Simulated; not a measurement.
Reading a saddle point

A first-order saddle point of C2H7Al, singlet, PBE0-D4/def2-TZVP, with one imaginary mode of 682i cm⁻¹:

Al1  (-1.220, -0.311, 0.202)
C2  (0.549, 0.909, 0.240)
C3  (0.972, -0.261, -0.380)
H4  (-0.298, -1.468, -0.555)
H5  (-2.203, 0.349, -0.849)
H6  (-1.498, -0.754, 1.697)
H7  (0.314, 1.780, -0.360)
H8  (0.766, 1.069, 1.289)
H9  (1.531, -1.007, 0.171)
H10  (1.087, -0.305, -1.456)
(Å)

Computed with an electronic-structure code (basis: def2-TZVPP and def2-QZVPP); correlated methods freeze the cores. Extrapolation: Hartree–Fock as exp(−7.88 √X), correlation as X^−2.97.

Task: Which contacts change along the imaginary mode, and what lies on either side? (Judge from chemistry; the calculation decides.)

Result: The calculation gives: The step is C₂H₇Al ([CH3][CH2][AlH2]) → C₂H₄ (C=C) + AlH₃, with the molecules in contact on both sides. Shortening one way: Al1–H4; lengthening the same way: Al1–C2, C3–H4.
```json
{"pair": "Al1–H4", "one side (Å)": "3.20", "saddle (Å)": "1.66", "other side (Å)": "1.60"}
{"pair": "Al1–C2", "one side (Å)": "1.96", "saddle (Å)": "2.15", "other side (Å)": "2.49"}
{"pair": "C3–H4", "one side (Å)": "1.09", "saddle (Å)": "1.76", "other side (Å)": "2.79"}
```

Task: Which side is lower, and how far does the saddle lie above each? (To be estimated.)

Result: Computed: The side with Al1–C2, C3–H4 short is lower by 0.875 eV; the saddle lies 1.390 eV above it and 0.514 eV above the other (CCSD(T) at an estimated basis limit (MP2 extrapolated from triple and quadruple zeta, plus CCSD(T) − MP2 in triple zeta); electronic energies).

No T1 diagnostic of these runs exceeds 0.016.

Such eliminations are a main way in which metal alkyl precursors decompose in metal-organic vapour deposition.

Labels in which every atom is bracketed show which atoms are joined, not bond orders.

For scale, one of the runs: CCSD(T)/def2-TZVPP, 202 basis functions, launched by `dft run in.yaml --threads 2 --pin off --events-out ev --progress --plain --max-ram 4352MiB`. Hardware: 2 CPU threads of an AMD EPYC 7R13, shared host. Wall time 39 s; peak host memory 2.5 GiB.
